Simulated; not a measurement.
**Molecular dynamics of H3OS**

Input:

```yaml
crystal:
  periodic: [false, false, false]
  atoms:
    - { symbol: H, position_ang: [0.139467, -0.565663, 1.118924] }
    - { symbol: O, position_ang: [0.052573, -0.683665, -1.107344] }
    - { symbol: S, position_ang: [-0.266151, 0.717927, 0.94825] }
    - { symbol: H, position_ang: [-0.870296, -0.574675, -1.43753] }
    - { symbol: H, position_ang: [0.944509, 1.106075, 0.477601] }
magnetization:
  spin_polarized: true
  initial_magnetization: 1
basis:
  gaussian: { orbitals: "6-31G*" }
hamiltonian:
  xc: pbe
  dispersion: d4
md:
  timestep: 0.5
  n_steps: 200
  ensemble: nve
  temperature: 100.0
  initial_velocities: maxwell_boltzmann
  seed: 3288
```

Launched with:

```bash
$ dft run input.yaml --threads 1 --pin off --max-ram 2048MiB --backend cpu --events-out ev --progress --plain --runs-dir out
```

It starts at the highest image of a converged band. Of that band: The top lies less than 8 meV above the higher end, about what the thresholds resolve: that end is a shoulder or a very shallow well. A vibrational analysis at the climbing image gives one clearly imaginary mode, 201i cm⁻¹: a first-order saddle point.

Output, in part (one step line in 7, the closing report, with atoms numbered from 0):

```
md step     0: t =     0.00 fs  T =   100.0 K  F+E_penalty+E_count = -12921.09806005 eV  E_kin = 0.038778 eV  conserved = -12921.05928205 eV  (59 SCF iters)
md step     7: t =     3.50 fs  T =    70.9 K  F+E_penalty+E_count = -12921.08661453 eV  E_kin = 0.027498 eV  conserved = -12921.05911646 eV  (31 SCF iters)
md step    14: t =     7.00 fs  T =    25.0 K  F+E_penalty+E_count = -12921.06855051 eV  E_kin = 0.009712 eV  conserved = -12921.05883851 eV  (25 SCF iters)
md step    21: t =    10.50 fs  T =    34.9 K  F+E_penalty+E_count = -12921.07251733 eV  E_kin = 0.013519 eV  conserved = -12921.05899838 eV  (31 SCF iters)
md step    28: t =    14.00 fs  T =    58.5 K  F+E_penalty+E_count = -12921.08190277 eV  E_kin = 0.022671 eV  conserved = -12921.05923174 eV  (31 SCF iters)
md step    35: t =    17.50 fs  T =    42.1 K  F+E_penalty+E_count = -12921.07541826 eV  E_kin = 0.016341 eV  conserved = -12921.05907686 eV  (31 SCF iters)
md step    42: t =    21.00 fs  T =    23.3 K  F+E_penalty+E_count = -12921.06785463 eV  E_kin = 0.009047 eV  conserved = -12921.05880754 eV  (25 SCF iters)
md step    49: t =    24.50 fs  T =    53.0 K  F+E_penalty+E_count = -12921.07950495 eV  E_kin = 0.020557 eV  conserved = -12921.05894796 eV  (30 SCF iters)
md step    56: t =    28.00 fs  T =    92.3 K  F+E_penalty+E_count = -12921.09503660 eV  E_kin = 0.035777 eV  conserved = -12921.05925983 eV  (31 SCF iters)
md step    63: t =    31.50 fs  T =    73.2 K  F+E_penalty+E_count = -12921.08756025 eV  E_kin = 0.028374 eV  conserved = -12921.05918621 eV  (29 SCF iters)
md step    70: t =    35.00 fs  T =    20.9 K  F+E_penalty+E_count = -12921.06695930 eV  E_kin = 0.008118 eV  conserved = -12921.05884113 eV  (25 SCF iters)
md step    77: t =    38.50 fs  T =    29.7 K  F+E_penalty+E_count = -12921.07044843 eV  E_kin = 0.011503 eV  conserved = -12921.05894504 eV  (31 SCF iters)
md step    84: t =    42.00 fs  T =    55.6 K  F+E_penalty+E_count = -12921.08075089 eV  E_kin = 0.021551 eV  conserved = -12921.05919973 eV  (31 SCF iters)
md step    91: t =    45.50 fs  T =    44.0 K  F+E_penalty+E_count = -12921.07615723 eV  E_kin = 0.017047 eV  conserved = -12921.05911015 eV  (31 SCF iters)
md step    98: t =    49.00 fs  T =    26.3 K  F+E_penalty+E_count = -12921.06904816 eV  E_kin = 0.010201 eV  conserved = -12921.05884721 eV  (25 SCF iters)
md step   105: t =    52.50 fs  T =    48.9 K  F+E_penalty+E_count = -12921.07785660 eV  E_kin = 0.018954 eV  conserved = -12921.05890231 eV  (24 SCF iters)
md step   112: t =    56.00 fs  T =    98.4 K  F+E_penalty+E_count = -12921.09741782 eV  E_kin = 0.038155 eV  conserved = -12921.05926241 eV  (29 SCF iters)
md step   119: t =    59.50 fs  T =    82.5 K  F+E_penalty+E_count = -12921.09121192 eV  E_kin = 0.032009 eV  conserved = -12921.05920329 eV  (31 SCF iters)
md step   126: t =    63.00 fs  T =    37.8 K  F+E_penalty+E_count = -12921.07351977 eV  E_kin = 0.014645 eV  conserved = -12921.05887443 eV  (26 SCF iters)
md step   133: t =    66.50 fs  T =    38.2 K  F+E_penalty+E_count = -12921.07368728 eV  E_kin = 0.014798 eV  conserved = -12921.05888907 eV  (31 SCF iters)
md step   140: t =    70.00 fs  T =    64.8 K  F+E_penalty+E_count = -12921.08430434 eV  E_kin = 0.025138 eV  conserved = -12921.05916673 eV  (32 SCF iters)
md step   147: t =    73.50 fs  T =    59.3 K  F+E_penalty+E_count = -12921.08215831 eV  E_kin = 0.023002 eV  conserved = -12921.05915610 eV  (32 SCF iters)
md step   154: t =    77.00 fs  T =    41.2 K  F+E_penalty+E_count = -12921.07486598 eV  E_kin = 0.015984 eV  conserved = -12921.05888211 eV  (28 SCF iters)
md step   161: t =    80.50 fs  T =    66.9 K  F+E_penalty+E_count = -12921.08482126 eV  E_kin = 0.025941 eV  conserved = -12921.05888024 eV  (28 SCF iters)
md step   168: t =    84.00 fs  T =   123.4 K  F+E_penalty+E_count = -12921.10706181 eV  E_kin = 0.047849 eV  conserved = -12921.05921252 eV  (31 SCF iters)
md step   175: t =    87.50 fs  T =   137.1 K  F+E_penalty+E_count = -12921.11239490 eV  E_kin = 0.053154 eV  conserved = -12921.05924067 eV  (30 SCF iters)
md step   182: t =    91.00 fs  T =   118.5 K  F+E_penalty+E_count = -12921.10482979 eV  E_kin = 0.045948 eV  conserved = -12921.05888178 eV  (31 SCF iters)
md step   189: t =    94.50 fs  T =   166.2 K  F+E_penalty+E_count = -12921.12326659 eV  E_kin = 0.064432 eV  conserved = -12921.05883439 eV  (32 SCF iters)
md step   196: t =    98.00 fs  T =   284.3 K  F+E_penalty+E_count = -12921.16931242 eV  E_kin = 0.110255 eV  conserved = -12921.05905751 eV  (32 SCF iters)
md step   200: t =   100.00 fs  T =   360.5 K  F+E_penalty+E_count = -12921.19850872 eV  E_kin = 0.139800 eV  conserved = -12921.05870888 eV  (61 SCF iters)
Total energy: -12921.19853084 eV, -474.8452877053 hartree
Atom 0 at    -0.021372    -0.566311     0.386682 Å, force    -0.129095     0.029894    -0.505737 eV/Å
Atom 1 at     0.059656    -0.710303    -1.120623 Å, force    -0.833209    -0.145574    -0.142946 eV/Å
Atom 2 at    -0.264304     0.736271     0.977183 Å, force     0.063283    -0.030336    -0.005964 eV/Å
Atom 3 at    -0.884298    -0.799638    -1.479726 Å, force     0.937974     0.120747     0.593745 eV/Å
Atom 4 at     0.948168     1.171057     0.542569 Å, force    -0.038953     0.025269     0.060903 eV/Å
Dipole moment:    -0.094208    -0.016898     0.000356 e Å
```

All steps were run. The conserved energy stayed within 0.11 meV per atom of its start (net change 0.11 meV per atom), so the integration is sound. A run of 0.1 ps of so small a system gives no equilibrium averages.

The step under study would form H1–S3 and break H1–O2. These pairs go: H1–S3 1.36 → 1.45 Å, H1–O2 2.23 → 1.52 Å. In the last frame they stand as after the step (other bonds may differ from the relaxed reactants and products). It ends as H2S + HO. Pairs count as bonded within 1.25 times the sum of covalent radii (0.12 Å more for H–H).

Last frame:

```xyz
5
Properties=species:S:1:pos:R:3
H -0.021 -0.566 0.387
O 0.060 -0.710 -1.121
S -0.264 0.736 0.977
H -0.884 -0.800 -1.480
H 0.948 1.171 0.543
```

Run time: 7 min on 1 CPU thread of a shared host.
